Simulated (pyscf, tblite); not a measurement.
# Routes from `[GeH4]` + `[CH3]` [doublet]

Candidate steps break at most two bonds and form at most two. Each was searched with GFN2-xTB (tblite) first. Optimised with ωB97X-D3(BJ)/def2-SVP in PySCF. Correlated levels are frozen-core, on RHF or UHF. ΔMP2 is the change of the MP2 total energy from the triple- to the quadruple-zeta basis. Energies: CCSD(T)/def2-TZVPP + ΔMP2(QZVPP), kcal/mol, from the separated reactants, doublet surface; ΔG‡ with ideal gas, 1 atm, RRHO with modes under 100 cm⁻¹ raised to 100, one conformer, R ln 2 for chiral ones without a mode under 150 cm⁻¹.

```csv
products,type,ΔE‡,ΔE,ΔG‡ 298 K,ΔG‡ 900 K,ν‡ (cm⁻¹)
GeH₃• + CH₄,hydrogen abstraction,6.0,-21.5,13.3,28.1,637i
H₃C–GeH₃ + H•,substitution at Ge,18.7,+6.3,27.7,45.5,573i
```

Candidates for which no direct saddle was found, with how the search ended (this doesn't prove that none exists):
- GeH₂ + CH₄ + H: saddle found joins the same species on both sides
- H₃C–GeH₂• + H₂: search ended on a saddle between other species

Plain bond fissions and candidates not yet searched are not listed, and one of them may be faster. Each barrier is that of the saddle found; lower ones may exist. The CCSD(T) − MP2 part came from the unnamed code, without density fitting, on the same reference. The frozen core leaves the outer d or s,p core shells of the metals and heavy elements correlated in the MP2 and CC values, and def2-TZVPP describes them poorly, which can shift differences by a few kcal/mol. Elements up to Kr have no core potential and no relativistic terms here.
